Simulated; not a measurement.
**Exact exchange and the HOMO–LUMO gap of C4H11N (tert-butylamine)**

C4H11N: 16 atoms, total charge 0, spin state singlet. As SMILES, `CC(C)(C)N`. Geometry: relaxed at PBE0-D4/def2-TZVP. This is one conformer, not always the lowest.

The HOMO–LUMO gap y, in eV, basis 6-31G(d); a is the functional's share of exact exchange. Programs: an electronic-structure code.

```
functional  program     a  y (eV)
    r2SCAN  unnamed     0    7.08
       PBE  unnamed     0    6.17
     B3LYP  unnamed   0.2       ?
   r2SCAN0  unnamed  0.25    9.28
      PBE0  unnamed  0.25    8.71
     BHLYP  unnamed   0.5   11.04
```

Fit y = c + s·a to the known rows and predict B3LYP.


1. Means of the 5 rows: a = 0.2000, y = 8.456.
2. Σ(Δa)² = 0.175, Σ(Δa·Δy) = 1.5615, so the slope is 1.5615/0.175 = 8.9229.
3. Intercept: 8.456 − (8.9229) × 0.2000 = 6.671. The largest residual of the fit is 0.50.
4. B3LYP: 6.671 + (8.9229) × 0.2 = 8.46 eV.

The run gave 8.08 eV, so the prediction is off by +0.38 eV, within the scatter of the fit. Exact exchange lowers occupied levels and raises empty ones. The rows mix families of semi-local functionals, which the line can't see.

Timing: 6 timed runs behind this (inputs of 16 atoms) needed 8.1 to 18 s of wall time each (median 9.9 s), on one thread of Arm Neoverse V2. Launch command of the longest: `dft run molecule.yaml --threads 1 --pin off --max-ram 3480MiB --events-out events.jsonl --progress --plain --runs-dir runs`. The hosts were shared, so the times are rough. The program was a development build.
